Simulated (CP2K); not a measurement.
# CH5NSi (SMILES [H]/N=C/[SiH3]): GFN2-xTB

Aim: the energy change on altering one bond length of CH5NSi at GFN2-xTB, from 2 runs. 

The calculation is run with CP2K 2026.2.

3 further runs of the same task are left out: 1 that didn't finish, 2 set aside as unsound or not needed.

## 1. The molecule

CH5NSi has 8 atoms, charge 0, and is taken as a singlet. As SMILES, `[H]/N=C/[SiH3]`. The shape is that of a GFN2-xTB optimisation.

Bond lengths: N1–C2 1.256 Å, C2–Si3 1.901 Å, N1–H4 1.021 Å, C2–H5 1.103 Å, Si3–H6 1.461 Å, Si3–H7 1.467 Å, Si3–H8 1.461 Å. Angles: N1–C2–Si3 118.5°, N1–C2–H5 122.8°, Si3–C2–H5 118.7°, C2–N1–H4 116.5°, C2–Si3–H6 108.8°, C2–Si3–H7 106.9°, C2–Si3–H8 108.9°, H6–Si3–H7 110.2°, H6–Si3–H8 111.3°, H7–Si3–H8 110.5°.

## 2. Energy and gradient at GFN2-xTB

Input file molecule.xyz:

```xyz
8

N     -1.515630     0.211600    -0.692000
C     -0.273710     0.391520    -0.631030
Si     0.693260    -0.426080     0.787190
H     -2.003690     0.664450    -1.466700
H      0.277760     1.001820    -1.365590
H      0.202930     0.102420     2.057380
H      2.104660    -0.072260     0.601580
H      0.514420    -1.873490     0.709180
```

Input file run.inp:

```
&GLOBAL
 PROJECT_NAME run
 RUN_TYPE ENERGY_FORCE
 PRINT_LEVEL MEDIUM
&END GLOBAL

&FORCE_EVAL
 METHOD QUICKSTEP
 &DFT
  # Quickstep
  &QS
   METHOD XTB
   EPS_DEFAULT 1.0E-10
   &XTB
    GFN_TYPE TBLITE
    &TBLITE
     METHOD GFN2
    &END TBLITE
    CHECK_ATOMIC_CHARGES F
   &END XTB
  &END QS
  # no periodic images
  &POISSON
   PERIODIC NONE
   POISSON_SOLVER ANALYTIC
  &END POISSON
  # SCF settings
  &SCF
   SCF_GUESS ATOMIC
   EPS_SCF 1.0E-06
   MAX_SCF 150
   ADDED_MOS 4
   &DIAGONALIZATION
    ALGORITHM STANDARD
   &END DIAGONALIZATION
   &MIXING
    METHOD DIRECT_P_MIXING
    ALPHA 0.4
   &END MIXING
   &SMEAR ON
    METHOD FERMI_DIRAC
    ELECTRONIC_TEMPERATURE [K] 300
   &END SMEAR
  &END SCF
  &PRINT
   &MOMENTS
    PERIODIC F
    REFERENCE COM
    MAX_MOMENT 1
   &END MOMENTS
   &MO ON
    ENERGIES T
    OCCUPATION_NUMBERS T
    NDIGITS 6
    &EACH
     QS_SCF 0
    &END EACH
    ADD_LAST NUMERIC
   &END MO
   &HIRSHFELD OFF
   &END HIRSHFELD
  &END PRINT
 &END DFT
 # atoms, cell and kinds
 &SUBSYS
  &CELL
   ABC 16.1 14.9 15.5
   PERIODIC NONE
  &END CELL
  &TOPOLOGY
   COORD_FILE_NAME molecule.xyz
   COORD_FILE_FORMAT XYZ
   &CENTER_COORDINATES
   &END CENTER_COORDINATES
  &END TOPOLOGY
 &END SUBSYS
 &PRINT
  &FORCES ON
  &END FORCES
 &END PRINT
&END FORCE_EVAL
```

Launch:

```sh
$ OMP_NUM_THREADS=1 cp2k.psmp run.inp > run.out
```

The program printed (excerpt; [...] marks lines left out):

```text
CP2K| version string:                                       CP2K version 2026.2
[...]
 GLOBAL| Method name                                                        CP2K
[...]
 GLOBAL| Run type                                                   ENERGY_FORCE
[...]
                             - Atoms:                                          8
[...]
                             - Spherical basis functions:                     22
[...]
 Number of electrons:                                                         18
[...]
  *** SCF run converged in    19 steps ***
[...]
  Fermi energy:                                                -0.29424497743387
[...]
 TB_DIPOLE| Moment [Debye]          1.13015276      -0.17100105       0.52903996
 TB_DIPOLE| Derivative [a.u.]       0.00000000       0.00000000       0.00000000
[...]
 ENERGY| Total FORCE_EVAL ( QS ) energy [hartree]             -9.283219874188942
 FORCES| Atomic forces [hartree/bohr]
 FORCES|   Atom     x               y               z               |f|
 FORCES|      1 -1.36023009E-04 -1.12983817E-04  9.70616449E-05   2.01714067E-04
 FORCES|      2  2.38440451E-04 -1.14459197E-05 -1.61683252E-04   2.88316375E-04
 FORCES|      3 -2.66277835E-06 -9.45706864E-07  1.09842599E-04   1.09878940E-04
 FORCES|      4  6.67234962E-06  9.26962447E-05 -7.64266107E-05   1.20325146E-04
 FORCES|      5 -1.13811637E-04  2.22619109E-06  6.91417106E-05   1.33186413E-04
 FORCES|      6 -4.08503496E-05 -8.94466560E-06  2.81631223E-05   5.04174530E-05
 FORCES|      7  2.20348715E-05 -6.65275409E-05 -5.17868393E-05   8.71396923E-05
 FORCES|      8  2.62001014E-05  1.05925214E-04 -1.43123748E-05   1.10051990E-04
 FORCES| Sum     5.33156418E-17 -6.33174069E-17  1.17981525E-16
 FORCES| Total atomic force                                       1.44122489E-16
[...]
```

Run time: 0.49 s. Hardware: 1 thread of Arm Neoverse N1, shared host; peak memory 0.14 GiB.

## 3. The distorted shape, same level

Input file molecule.xyz:

```xyz
8

N     -1.656818     0.176206    -0.673433
C     -0.414898     0.356126    -0.612463
Si     0.552072    -0.461474     0.805757
H     -2.144878     0.629056    -1.448133
H      0.136572     0.966426    -1.347023
H      0.061742     0.067026     2.075947
H      2.104660    -0.072260     0.601580
H      0.373232    -1.908884     0.727747
```

Input file molecule.inp:

```
&GLOBAL
  PROJECT_NAME molecule
  RUN_TYPE ENERGY_FORCE
  PRINT_LEVEL MEDIUM
&END GLOBAL
&FORCE_EVAL
  METHOD QUICKSTEP
  &DFT
    &QS
      METHOD XTB
      EPS_DEFAULT 1.0E-10
      &XTB
        GFN_TYPE TBLITE
        &TBLITE
          METHOD GFN2
        &END TBLITE
        CHECK_ATOMIC_CHARGES F
      &END XTB
    &END QS
    &POISSON
      PERIODIC NONE
      POISSON_SOLVER ANALYTIC
    &END POISSON
    &SCF
      SCF_GUESS ATOMIC
      EPS_SCF 1.0E-06
      MAX_SCF 150
      ADDED_MOS 4
      &DIAGONALIZATION
        ALGORITHM STANDARD
      &END DIAGONALIZATION
      &MIXING
        METHOD DIRECT_P_MIXING
        ALPHA 0.4
      &END MIXING
      &SMEAR ON
        METHOD FERMI_DIRAC
        ELECTRONIC_TEMPERATURE [K] 300
      &END SMEAR
    &END SCF
    &PRINT
      &MOMENTS
        PERIODIC F
        REFERENCE COM
        MAX_MOMENT 1
      &END MOMENTS
      &MO ON
        ENERGIES T
        OCCUPATION_NUMBERS T
        NDIGITS 6
        &EACH
          QS_SCF 0
        &END EACH
        ADD_LAST NUMERIC
      &END MO
      &HIRSHFELD OFF
      &END HIRSHFELD
    &END PRINT
  &END DFT
  &SUBSYS
    &CELL
      ABC 16.2 14.9 15.5
      PERIODIC NONE
    &END CELL
    &TOPOLOGY
      COORD_FILE_NAME molecule.xyz
      COORD_FILE_FORMAT XYZ
      &CENTER_COORDINATES
      &END CENTER_COORDINATES
    &END TOPOLOGY
  &END SUBSYS
  &PRINT
    &FORCES ON
    &END FORCES
  &END PRINT
&END FORCE_EVAL
```

Launch:

```sh
$ OMP_NUM_THREADS=1 cp2k.psmp molecule.inp > molecule.out
```

The program printed (excerpt; [...] marks lines left out):

```text
CP2K| version string:                                       CP2K version 2026.2
[...]
 GLOBAL| Method name                                                        CP2K
[...]
 GLOBAL| Run type                                                   ENERGY_FORCE
[...]
                             - Atoms:                                          8
[...]
                             - Spherical basis functions:                     22
[...]
 Number of electrons:                                                         18
[...]
  *** SCF run converged in    20 steps ***
[...]
  Fermi energy:                                                -0.29530761124702
[...]
 TB_DIPOLE| Moment [Debye]          0.83102255      -0.24300180       0.56448850
 TB_DIPOLE| Derivative [a.u.]       0.00000000       0.00000000       0.00000000
[...]
 ENERGY| Total FORCE_EVAL ( QS ) energy [hartree]             -9.278098082909590
 FORCES| Atomic forces [hartree/bohr]
 FORCES|   Atom     x               y               z               |f|
 FORCES|      1 -2.40987663E-04 -3.65525480E-04  4.26296789E-04   6.11075186E-04
 FORCES|      2  1.92224723E-03  4.75345568E-04 -4.60525714E-04   2.03299576E-03
 FORCES|      3  2.67137747E-02  6.70026340E-03 -3.41212208E-03   2.77517903E-02
 FORCES|      4  9.09700255E-05  3.40180277E-05  3.37266906E-05   1.02811777E-04
 FORCES|      5 -2.17515991E-04 -9.40722969E-05  1.81195241E-04   2.98319491E-04
 FORCES|      6  1.00367267E-03  2.30487451E-04 -2.81657852E-04   1.06762093E-03
 FORCES|      7 -3.03023002E-02 -7.49588681E-03  3.71242997E-03   3.14356462E-02
 FORCES|      8  1.03013922E-03  5.15370142E-04 -1.99343043E-04   1.16898710E-03
 FORCES| Sum     1.36609474E-17  3.29597460E-17  4.02510057E-17
 FORCES| Total atomic force                                       5.37876361E-17
[...]
```

It took 0.49 s on 1 thread of Arm Neoverse N1, shared host; peak memory 0.14 GiB.

## 4. What came out

Level: GFN2-xTB.

| quantity | value |
| --- | --- |
| first shape: total energy | -9.28322 Eh |
| first shape: dipole moment (from atomic charges alone) | 1.26 D |
| first shape: HOMO energy | -9.94 eV |
| first shape: LUMO energy | -7.11 eV |
| first shape: HOMO–LUMO gap | 2.83 eV |
| first shape: largest force on an atom | 0.015 eV/Å |
| distorted shape: total energy | -9.27810 Eh |
| distorted shape: dipole moment (from atomic charges alone) | 1.03 D |
| distorted shape: HOMO energy | -9.98 eV |
| distorted shape: LUMO energy | -7.14 eV |
| distorted shape: HOMO–LUMO gap | 2.84 eV |
| distorted shape: largest force on an atom | 1.616 eV/Å |
| energy change with the Si3–H7 bond stretched from 1.467 to 1.614 Å | 0.139 eV |

In words: With the Si3–H7 bond stretched from 1.467 to 1.614 Å the energy rises by 0.14 eV (3.2 kcal/mol). The dipole (first shape) comes from point charges on the atoms alone, without atomic dipoles, so it is partial. The dipole (distorted shape) comes from point charges on the atoms alone, without atomic dipoles, so it is partial.
